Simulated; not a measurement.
System: wurtzite MgTe. Method: r²SCAN+rVV10 (PAW).

Run with plane-wave cutoff 560 eV, 12×12×6 k mesh (along the axes of the cell as run), Fermi–Dirac smearing 0.01 eV, scalar-relativistic PAW data made under PBE.

Properties against volume (c/a stays at 1.630):

Shape and atoms are relaxed at each volume.

```csv
V (Å³/atom),P (GPa),direct gap at Γ (eV)
32.073,1.71,3.364
32.742,0.81,3.260
33.410,0.00,3.159
34.078,-0.74,3.062
34.746,-1.40,2.969
```

A straight line through the gaps at Γ against ln V gives a volume deformation potential dE_g(Γ)/d ln V of -4.9 eV: the gap at Γ widens under compression.

Note: the bulk modulus comes from volumes at which shape and atoms were relaxed.

Spin–orbit coupling is not included; with these elements it can move the gap by several tenths of an eV or more.
